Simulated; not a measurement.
`CCCC(C)O` → `CC(C)C(C)O`  (isomerisation)

Program: an electronic-structure code. Geometries: PBE0-D4/def2-TZVP. ΔE: electronic, gas phase. CBS: MP2 limit from def2 TZ/QZ plus the TZ coupled-cluster correction, frozen cores. DFT in def2-TZVPP. Each species was taken in one conformer, which may not be the lowest.

Problem. Is it downhill or uphill in electronic energy at CCSD(T)/CBS, and by how much? (Estimate.)

Solution. The calculation gave: Downhill: ΔE = -4.8 kJ/mol.

Problem. What do these levels give: r2SCAN-D4, B2PLYP, RPA@PBE/def2-TZVPP, CCSD/def2-TZVPP, CCSD(T)/def2-TZVPP, MP2/CBS(def2)? (An estimate is asked.)

Solution. The calculation gave: r2SCAN-D4 -4.2, B2PLYP -1.8, RPA@PBE/def2-TZVPP -4.7, CCSD/def2-TZVPP -3.9, CCSD(T)/def2-TZVPP -5.1, MP2/CBS(def2) -6.4 kJ/mol.

Largest T1 diagnostic among the species: 0.009.

Leaving LDA and LC-ωPBE aside and taking each functional with its dispersion term where it has one, the values, not all of them listed here, spread over 2.9 kJ/mol, from ωB97M-V to B2PLYP. LDA lies −6.7 kJ/mol from PBE without D4. In def2-TZVPP, CCSD(T) changes the Hartree–Fock value by −8.1 kJ/mol (the triples alone add −1.3 kJ/mol) and MP2 changes it by −9.7 kJ/mol.

Wall times of runs on species here (18 atoms): LC-wPBE/def2-TZVPP single point (2 runs), 2.7 to 3.5 s each; PBE0-D4/def2-TZVP relaxation (2 runs), 11 s each. They ran on one NVIDIA H100 GPU, with 2 threads of AMD EPYC 7R13. The hosts and some GPUs were shared, so the times are rough. The program was a development build.
